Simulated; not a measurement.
# Worked example: correlation energy of CHF$_{3}$, singlet

Geometry: MP2(full)/6-31G*, from the G2/97 set.

```xyz
5

C     0.0000    0.0000    0.3667
H     0.0000    0.0000    1.4552
F     0.0000    1.2582   -0.1030
F     1.0896   -0.6291   -0.1030
F    -1.0896   -0.6291   -0.1030
```

Basis STO-3G. Correlated methods freeze the noble-gas cores, which leaves 26 electrons in 17 orbitals. R marks a restricted (for open shells ROHF) determinant.

Full CI is exact within this basis and frozen core; it isn't the basis-set limit.

Runs differ by some tens of microhartree through their thresholds, so steps under 0.03 kcal/mol mean nothing.

```
    level  total energy (hartree)
      RHF             -332.096278
     RMP2             -332.191808
    RCCSD             -332.217856
 RCCSD(T)             -332.221611
   RCCSDT             -332.222489
RCCSDT(Q)             -332.222550
  RCCSDTQ             -332.222530
  full CI             -332.222512
```

What is the correlation energy at full CI, and what share of it do RMP2 and RCCSD(T) recover?

E(corr) = -332.222512 − (-332.096278) = -0.126234 hartree = -3.435 eV. RMP2: -0.095530 / -0.126234 = 75.68 %. RCCSD(T): -0.125333 / -0.126234 = 99.29 %.

By how many kcal/mol does RCCSD(T) miss full CI (1 hartree = 627.509 kcal/mol), and which steps make up the rest?

-332.221611 − (-332.222512) = 0.000901 hartree = 0.57 kcal/mol. Steps: RCCSDT − RCCSD(T) = -0.55, RCCSDT(Q) − RCCSDT = -0.04, RCCSDTQ − RCCSDT(Q) = 0.01, full CI − RCCSDTQ = 0.01 kcal/mol. That is within 1 kcal/mol of the reference in this basis, which itself misses far more of the correlation at the basis-set limit.

Timing: 20 timed runs behind this (inputs of 5 atoms) needed 0.29 to 34 s of wall time each (median 0.68 s), on one thread of AMD EPYC 7R13. For example: CCSD(T)/STO-3G, 0.3 s; CCSDT(Q)/STO-3G, 1.2 s; CCSDTQ/STO-3G, 34 s. Launch command: `dft run in.yaml --threads 1 --pin off --events-out ev --progress --plain --max-ram 4096MiB --backend cpu`. This isn't a like-for-like benchmark. The hosts were shared with other jobs. The program was a development build.
